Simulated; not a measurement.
**BH₂+ (quintet): trial inputs and their diagnosis**

3 inputs are run for BH₂+ (quintet) as typed; the log has to tell whether the result can be used and what must change.

Computed with an electronic-structure code, Gaussian basis. Level: the settings change from run to run.

19 further runs of the same task are left out: 2 for a known fault of the program, 5 that didn't finish, 12 set aside as unsound or not needed.

## Step 1: The system

The geometry is a PBE0/def2-TZVP stationary point (not a proven minimum) of the parent state, kept for this charge and spin.

3 atoms, charge 1, spin multiplicity 5.

Atoms are counted from 1 here; the program's logs count them from 0.

Bond lengths: B1–H2 1.291 Å, B1–H3 1.291 Å. Angles: H2–B1–H3 66.8°.

## Step 2: Attempt 1

The input, in.yaml:

```yaml
crystal:
  periodic: [false, false, false]
  atoms:
    - {symbol: B, position_ang: [0.000000, 0.000000, -0.169375]}
    - {symbol: H, position_ang: [0.000000, 0.710556, 0.908347]}
    - {symbol: H, position_ang: [0.000000, -0.710556, 0.908347]}
basis:
  gaussian: {orbitals: def2-mTZVP, fitting: {mean_field: def2-universal-jkfit}}
total_charge: 1
magnetization: {spin_polarized: false, initial_magnetization: 4}
correlation: {method: ccsdtqp, electrons: all}
```

Run with:

```
$ dft run in.yaml --threads 1 --pin off --events-out ev --progress --plain --max-ram 2393MiB
```

The log of the run:

```text
Error: YAML parse error: error: line 11 column 23: unknown variant `ccsdtqp`, expected one of mp2, rpa, ccsd, ccsd_t, bccd, bccd_t, ccsdt, ccsdt_q, ccsdt_q_b, ccsdtq, fci, sc_nevpt2, fic_nevpt4_sd, fic_mrcisd_q, fic_mrcisd_q_relaxed
  --> <input>:11:23
   |
 9 | total_charge: 1
10 | magnetization: {spin_polarized: false, initial_magnetization: 4}
11 | correlation: {method: ccsdtqp, electrons: all}
   |                       ^ unknown variant `ccsdtqp`, expected one of mp2, rpa, ccsd, ccsd_t, bccd, bccd_t, ccsdt, ccsdt_q, ccsdt_q_b, ccsdtq, fci, sc_nevpt2, fic_nevpt4_sd, fic_mrcisd_q, fic_mrcisd_q_relaxed
```

Wall time 0.03 s (1 thread of Arm Neoverse V1, shared host).

**Diagnosis.** The run was refused. The method's name isn't one that the program knows. Cure: name one from the list in the message.

## Step 3: Attempt 2

The input, in.yaml:

```yaml
crystal:
  periodic: [false, false, false]
  atoms:
    - {symbol: B, position_ang: [0.000000, 0.000000, -0.169375]}
    - {symbol: H, position_ang: [0.000000, 0.710556, 0.908347]}
    - {symbol: H, position_ang: [0.000000, -0.710556, 0.908347]}
basis:
  gaussian: {orbitals: "6-31G*"}
total_charge: 1
magnetization: {spin_polarized: false, initial_magnetization: 4}
correlation: {method: fic_mrcisd_q, electrons: all, active_space: {window: {electrons: 6, orbitals: 6}, states: [{multiplicity: 5, weights: [1, 1]}], root: 5}}
```

Launched as before.

The log of the run:

```text
Error: the active space averages no state 5, counted from zero
```

It took 0.03 s on 1 thread of Arm Neoverse V1, shared host.

Diagnosis: The run was refused. The root asked for lies beyond the states averaged. Cure: average more states or name a lower root.

## Step 4: Attempt 3

The input, in.yaml:

```yaml
crystal:
  periodic: [false, false, false]
  atoms:
    - {symbol: B, position_ang: [0.000000, 0.000000, -0.169375]}
    - {symbol: H, position_ang: [0.000000, 0.710556, 0.908347]}
    - {symbol: H, position_ang: [0.000000, -0.710556, 0.908347]}
basis:
  gaussian: {orbitals: cc-pVTZ-DK}
total_charge: 1
magnetization: {spin_polarized: true, initial_magnetization: 5}
correlation: {method: bccd_t, electrons: valence, diis_vectors: 2}
output: {forces: true}
```

Launched as before.

The log of the run:

```text
Error: a molecule whose nuclei and cores have a total charge of 7 cannot have a net charge of 1 together with 5 unpaired electrons
```

It took 0.03 s on 1 thread of Arm Neoverse V1, shared host.

Diagnosis: The run was refused. The number of unpaired electrons doesn't fit the electron count. Fix: make charge and initial_magnetization agree.

## Step 5: Summary

```csv
attempt,level,ended,cause,time
1,'ccsdtqp'/def2-mTZVP,refused,the method's name isn't one that the program knows,0.03 s
2,"MRCISD+Q(6,6)/6-31G*",refused,the root asked for lies beyond the states averaged,0.03 s
3,BCCD(T) on UHF/cc-pVTZ-DK,refused,the number of unpaired electrons doesn't fit the electron count,0.03 s
```

3 refused.
